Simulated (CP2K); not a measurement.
# A workflow on SiPH5Cl+ (SMILES [PH3+][SiH2]Cl)

Aim: a geometry optimisation (AM1), then a short trajectory (AM1) of SiPH5Cl+. 

Program for the calculation: CP2K 2026.2.

3 further runs of the same task are left out: 1 that didn't finish, 2 set aside as unsound or not needed.

### Step 1. The molecule

SiPH5Cl+: 8 atoms, total charge +1, spin state singlet. As SMILES, `[PH3+][SiH2]Cl`. The coordinates come from a GFN2-xTB relaxation. The run starts from this shape.

Bond lengths: P1–Si2 2.398 Å, Si2–Cl3 1.967 Å, P1–H4 1.378 Å, P1–H5 1.378 Å, P1–H6 1.378 Å, Si2–H7 1.457 Å, Si2–H8 1.457 Å. Some angles: P1–Si2–Cl3 106.5°, P1–Si2–H7 97.8°, P1–Si2–H8 97.8°, Cl3–Si2–H7 117.3°, Cl3–Si2–H8 117.3°, Si2–P1–H4 116.7°, Si2–P1–H5 118.4°, Si2–P1–H6 118.3°, H7–Si2–H8 115.3°, H4–P1–H5 100.1°.

### Step 2. A structure relaxation at AM1 (run 1)

molecule.xyz

```xyz
8

P     -0.620990     0.830820    -0.294210
Si     0.690350    -1.075780     0.334390
Cl     2.410860    -0.380410     0.986310
H     -1.887960     0.579050    -0.774120
H     -0.144830     1.653830    -1.291770
H     -0.911430     1.770760     0.670920
H     -0.225430    -1.627010     1.325150
H      0.689440    -1.751260    -0.956660
```

mol.inp

```
&GLOBAL
    PROJECT_NAME mol
    RUN_TYPE GEO_OPT
    PRINT_LEVEL LOW
&END GLOBAL

&FORCE_EVAL
    METHOD QS
    &DFT
        CHARGE 1
        &QS
            METHOD AM1
            EPS_DEFAULT 1.0E-10
            &SE
                &COULOMB
                    CUTOFF [angstrom] 50
                    RC_RANGE [angstrom] 0
                &END COULOMB
                &EXCHANGE
                    CUTOFF [angstrom] 50
                    RC_RANGE [angstrom] 0
                &END EXCHANGE
            &END SE
        &END QS
        &POISSON
            PERIODIC NONE
            POISSON_SOLVER ANALYTIC
        &END POISSON
        &SCF
            SCF_GUESS ATOMIC
            EPS_SCF 1.0E-07
            MAX_SCF 80
            ADDED_MOS 8
            &DIAGONALIZATION
                ALGORITHM STANDARD
            &END DIAGONALIZATION
            &MIXING
                METHOD DIRECT_P_MIXING
                ALPHA 0.4
            &END MIXING
        &END SCF
        &PRINT
            &MOMENTS
                PERIODIC F
                REFERENCE COM
                MAX_MOMENT 1
            &END MOMENTS
            &MULLIKEN OFF
            &END MULLIKEN
            &HIRSHFELD OFF
            &END HIRSHFELD
        &END PRINT
    &END DFT
    &SUBSYS
        &CELL
            ABC 16.3 15.5 14.6
            PERIODIC NONE
        &END CELL
        &TOPOLOGY
            COORD_FILE_NAME molecule.xyz
            COORD_FILE_FORMAT XYZ
            &CENTER_COORDINATES
            &END CENTER_COORDINATES
        &END TOPOLOGY
    &END SUBSYS
&END FORCE_EVAL

&MOTION
    &GEO_OPT
        OPTIMIZER LBFGS
        MAX_ITER 100
        MAX_FORCE 4.5E-04
        RMS_FORCE 3.0E-04
    &END GEO_OPT
    &PRINT
        &TRAJECTORY
            &EACH
                GEO_OPT 1
            &END EACH
        &END TRAJECTORY
        &FORCES ON
            &EACH
                GEO_OPT 1
            &END EACH
        &END FORCES
        &RESTART OFF
        &END RESTART
        &RESTART_HISTORY OFF
        &END RESTART_HISTORY
    &END PRINT
&END MOTION
```

Command:

```bash
$ OMP_NUM_THREADS=1 cp2k.psmp -i mol.inp -o mol.out
```

Log:

```text
CP2K| version string:                                       CP2K version 2026.2
[...]
 GLOBAL| Method name                                                        CP2K
[...]
 GLOBAL| Run type                                                        GEO_OPT
[...]
 *** WARNING in qs_environment.F:2210 :: More added MOs requested than     ***
 *** available. The full set of unoccupied MOs will be used. Use           ***
 *** 'ADDED_MOS -1' to always use all available MOs and to get rid of this ***
[...]
                             - Atoms:                                          8
[...]
                             - Spherical basis functions:                     17
[...]
 Number of electrons:                                                         20
[...]
     1 P_Mix/Diag. 0.40E+00    0.0     0.84998510       -20.4504487391 -2.05E+01
[...]
  *** SCF run converged in    26 steps ***
[...]
 ENERGY| Total FORCE_EVAL ( QS ) energy [hartree]            -23.761146402914644
[...]
 OPT| Step number                                                              1
[...]
 OPT| Total energy [hartree]                                      -23.7619716674
[...]
 OPT| Step number                                                             16
[...]
 OPT| Total energy [hartree]                                      -23.7630029748
[...]
 OPT| Step number                                                             17
[...]
 OPT| Total energy [hartree]                                      -23.7630038678
[...]
 ***                    GEOMETRY OPTIMIZATION COMPLETED                      ***
[...]
     4 DIIS/Diag.  0.73E-07    0.0     0.00000005       -23.7630038678 -6.75E-14
  *** SCF run converged in     4 steps ***
  Core-core repulsion energy [eV]:                            879.87281793953071
  Core Hamiltonian energy [eV]:                              -998.27436679324762
  Two-electron integral energy [eV]:                        -1056.44534195630968
  Electronic energy [eV]:                                   -1526.49703777140235
  Total energy [eV]:                                         -646.62421983187176
  Atomic reference energy [eV]:                               653.15031066650283
  Heat of formation [kcal/mol]:                               150.49524177103763
[...]
 SE_DIPOLE| Moment [Debye]          4.44273693      -0.92394041       1.82851274
 SE_DIPOLE| Derivative [a.u.]       0.00000000       0.00000000       0.00000000
 ENERGY| Total FORCE_EVAL ( QS ) energy [hartree]            -23.763003867812277
[...]
```

Run time: 0.95 s. Hardware: 1 thread of Arm Neoverse N1, shared host; peak memory 0.14 GiB.

The path in brief:

```csv
step,energy from the first frame kept (eV),largest force (eV/Å)
1,0.0000,0.3366
2,-0.0067,0.0891
3,-0.0079,0.0794
4,-0.0099,0.0936
5,-0.0129,0.1382
6,-0.0166,0.1525
7,-0.0190,0.2545
8,-0.0220,0.0972
9,-0.0237,0.0768
10,-0.0258,0.0847
11,-0.0261,0.1774
12,-0.0273,0.0468
13,-0.0276,0.0250
14,-0.0279,0.0301
15,-0.0279,0.0702
16,-0.0281,0.0145
17,-0.0281,0.0097
18,-0.0281,0.0097
```

After the run. Bond lengths: P1–Si2 2.429 Å, Si2–Cl3 1.967 Å, P1–H4 1.384 Å, P1–H5 1.384 Å, P1–H6 1.384 Å, Si2–H7 1.444 Å, Si2–H8 1.445 Å. Some angles: P1–Si2–Cl3 110.7°, P1–Si2–H7 88.9°, P1–Si2–H8 89.0°, Cl3–Si2–H7 119.3°, Cl3–Si2–H8 119.3°, Si2–P1–H4 112.4°, Si2–P1–H5 119.4°, Si2–P1–H6 119.4°, H7–Si2–H8 117.8°, H4–P1–H5 100.8°.

### Step 3. Molecular dynamics at AM1 (NVE dynamics) (run 2)

run.py

```python
import numpy as np
from ase import Atoms
from ase.calculators.cp2k import CP2K
from ase import units
from ase.md.verlet import VelocityVerlet
from ase.md.velocitydistribution import MaxwellBoltzmannDistribution, Stationary, ZeroRotation

atoms = Atoms(['P', 'Si', 'Cl', 'H', 'H', 'H', 'H', 'H'],
              positions=[(7.282031, 8.559789, 6.996035),
                         (8.632217, 6.645891, 7.640181),
                         (10.386834, 7.227636, 8.311684),
                         (6.032614, 8.190841, 6.529303),
                         (7.712362, 9.379590, 5.967706),
                         (6.935955, 9.500243, 7.950285),
                         (7.603354, 6.271665, 8.582301),
                         (8.523044, 6.146344, 6.288996)])
atoms.set_cell([16.4, 15.4, 14.6])
atoms.center()
cp2k_input = """
&FORCE_EVAL
 METHOD QS
 &DFT
  CHARGE 1
  MULTIPLICITY 1
  &QS
   METHOD AM1
   EPS_DEFAULT 1.0E-10
   &SE
    &COULOMB
     CUTOFF [angstrom] 50
     RC_RANGE [angstrom] 0
    &END COULOMB
    &EXCHANGE
     CUTOFF [angstrom] 50
     RC_RANGE [angstrom] 0
    &END EXCHANGE
   &END SE
  &END QS
  # cluster boundary conditions
  &POISSON
   PERIODIC NONE
   POISSON_SOLVER ANALYTIC
  &END POISSON
  # SCF settings
  &SCF
   SCF_GUESS ATOMIC
   EPS_SCF 1.0E-07
   MAX_SCF 80
   ADDED_MOS 8
   &DIAGONALIZATION
    ALGORITHM STANDARD
   &END DIAGONALIZATION
   &MIXING
    METHOD DIRECT_P_MIXING
    ALPHA 0.4
   &END MIXING
  &END SCF
  &PRINT
   &MOMENTS
    PERIODIC F
    REFERENCE COM
    MAX_MOMENT 1
   &END MOMENTS
   &MULLIKEN OFF
   &END MULLIKEN
   &HIRSHFELD OFF
   &END HIRSHFELD
  &END PRINT
 &END DFT
 &SUBSYS
 &END SUBSYS
&END FORCE_EVAL
"""
calc = CP2K(command="cp2k.psmp -s", label="mol", inp=cp2k_input, basis_set=None, basis_set_file=None, potential_file=None, pseudo_potential=None, xc=None, cutoff=None, max_scf=None, charge=None, uks=False,
            force_eval_method=None, print_level="LOW", poisson_solver=None, stress_tensor=False)
atoms.calc = calc
MaxwellBoltzmannDistribution(atoms, temperature_K=100, rng=np.random.default_rng(112))
Stationary(atoms)
ZeroRotation(atoms)
dyn = VelocityVerlet(atoms, timestep=0.5 * units.fs, trajectory="md.traj")
def report():
    print(f"{dyn.nsteps:4d} {atoms.get_potential_energy():16.6f} {atoms.get_kinetic_energy():10.6f} {atoms.get_temperature():8.1f}")
dyn.attach(report)
print("step   Epot/eV   Ekin/eV   T/K")
dyn.run(30)
```

Command:

```bash
$ OMP_NUM_THREADS=1 python run.py
```

Log:

```text
run.py:77: DeprecationWarning: Use thermalize_momenta
  MaxwellBoltzmannDistribution(atoms, temperature_K=100, rng=np.random.default_rng(112))
step   Epot/eV   Ekin/eV   T/K
   0      -646.624220   0.118750    114.8
   1      -646.622329   0.116877    113.0
   2      -646.617106   0.111705    108.0
   3      -646.609359   0.104033    100.6
   4      -646.600269   0.095027     91.9
   5      -646.591168   0.086004     83.2
   6      -646.583283   0.078176     75.6
   7      -646.577498   0.072415     70.0
   8      -646.574191   0.069096     66.8
   9      -646.573182   0.068045     65.8
  10      -646.573810   0.068611     66.3
  11      -646.575098   0.069832     67.5
  12      -646.575984   0.070658     68.3
  13      -646.575539   0.070176     67.9
  14      -646.573157   0.067782     65.5
  15      -646.568653   0.063296     61.2
  16      -646.562296   0.056981     55.1
  17      -646.554751   0.049496     47.9
  18      -646.546968   0.041780     40.4
  19      -646.540022   0.034899     33.7
  20      -646.534933   0.029860     28.9
  21      -646.532494   0.027446     26.5
  22      -646.533120   0.028070     27.1
  23      -646.536767   0.031684     30.6
  24      -646.542909   0.037767     36.5
  25      -646.550616   0.045399     43.9
  26      -646.558701   0.053405     51.6
  27      -646.565927   0.060563     58.6
  28      -646.571236   0.065828     63.7
  29      -646.573949   0.068530     66.3
  30      -646.573899   0.068505     66.2
```

mol.out:

```text
CP2K| version string:                                       CP2K version 2026.2
 CP2K| Input file name                                                   mol.inp

[... 125 lines left out ...]
  Heat of formation [kcal/mol]:                               150.49524156246972
[... 51 lines left out ...]
 SE_DIPOLE| Moment [a.u.]           1.73356165      -0.34917617       0.70880692
[... 50 lines left out ...]
 SE_DIPOLE| Derivative [a.u.]       0.00000000       0.00000000       0.00000000
[... 80 lines left out ...]
  *** SCF run converged in    15 steps ***
[... 57 lines left out ...]
  Heat of formation [kcal/mol]:                               151.25744636915798
[... 51 lines left out ...]
 SE_DIPOLE| Moment [a.u.]           1.68107012      -0.28296739       0.66374784
[... 48 lines left out ...]
 SE_DIPOLE| Derivative [a.u.]       0.00000000       0.00000000       0.00000000
[... 1 line left out ...]
 ENERGY| Total FORCE_EVAL ( QS ) energy [hartree]            -23.761286874579252

 Extrapolation method: ASPC

 Number of electrons:                                                         20
 Number of occupied orbitals:                                                 10
 Number of molecular orbitals:                                                17

 Number of orbital functions:                                                 17
 Number of independent orbital functions:                                     17

 SCF WAVEFUNCTION OPTIMIZATION

  Step     Update method      Time    Convergence         Total energy    Change
  ------------------------------------------------------------------------------
     1 P_Mix/Diag. 0.40E+00    0.0     0.00158174       -23.7611576679 -2.38E+01
     2 P_Mix/Diag. 0.40E+00    0.0     0.00125108       -23.7611596212 -1.95E-06
     3 DIIS/Diag.  0.10E-03    0.0     0.00185459       -23.7611612052 -1.58E-06
     4 DIIS/Diag.  0.45E-04    0.0     0.00008636       -23.7611652868 -4.08E-06
     5 DIIS/Diag.  0.63E-04    0.0     0.00004906       -23.7611652518  3.50E-08
     6 DIIS/Diag.  0.53E-0
```

Run time: 2.2 s. Hardware: 1 thread of Arm Neoverse N1, shared host; peak memory 0.14 GiB.

The path in brief:

```csv
step,potential energy change (eV),largest force (eV/Å),temperature (K)
0,0.0000,0.0097,115
2,0.0071,0.3875,108
4,0.0240,0.7116,92
6,0.0409,0.9024,76
8,0.0500,0.9246,67
10,0.0504,0.8008,66
12,0.0482,0.6220,68
14,0.0511,0.5614,66
16,0.0619,0.6881,55
18,0.0773,0.8938,40
20,0.0893,1.0797,29
22,0.0911,1.1774,27
24,0.0813,1.1582,37
26,0.0655,1.0369,52
28,0.0530,0.8729,64
30,0.0503,0.7566,66
```

### Step 4. What came out

```
                                      quantity           value
           run 1, AM1: total energy at the end    -23.76300 Eh
                 run 1, AM1: heat of formation  150.5 kcal/mol
run 2, AM1: potential energy of the last frame    -23.76115 Eh
```

In words: The optimisation (run 1, AM1) took 17 steps. The run spans only 15 fs, so it is not equilibrated: the temperature averages 46 K over its second half, against 115 K at the start, as kinetic energy flows into the vibrations of a start near a minimum.
